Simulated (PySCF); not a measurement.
Caution: the restricted solution is unstable towards spin-unrestricted or complex orbitals, so a lower solution exists and this singlet may not be the ground state. This singlet is an excited state, 0.66 eV above the relaxed triplet at the level composite: frozen-core CCSD(T) with HF/cc-pV5Z and the correlation energy extrapolated as X^-3 from cc-pVQZ and cc-pV5Z, plus phaseless AFQMC minus CCSD(T) in cc-pVDZ.

B3LYP has the VWN-RPA correlation part, as in Gaussian. 

S2, SMILES `S=S` (excited singlet) (charge 0, multiplicity 1)

Computed with PySCF with B3LYP-D3(BJ)/def2-TZVP.

```
Property                                 Value
-------------  -------------------------------
HOMO                                  -5.88 eV
dipole moment                           0.00 D
LUMO                                  -4.88 eV
HOMO–LUMO gap                          1.00 eV
total energy                      -796.3955 Ha
cost           around 2.8 core-seconds (rough)
```

Bonded distances (Å): S1–S2 1.906.
Charge 0, spin multiplicity 1.
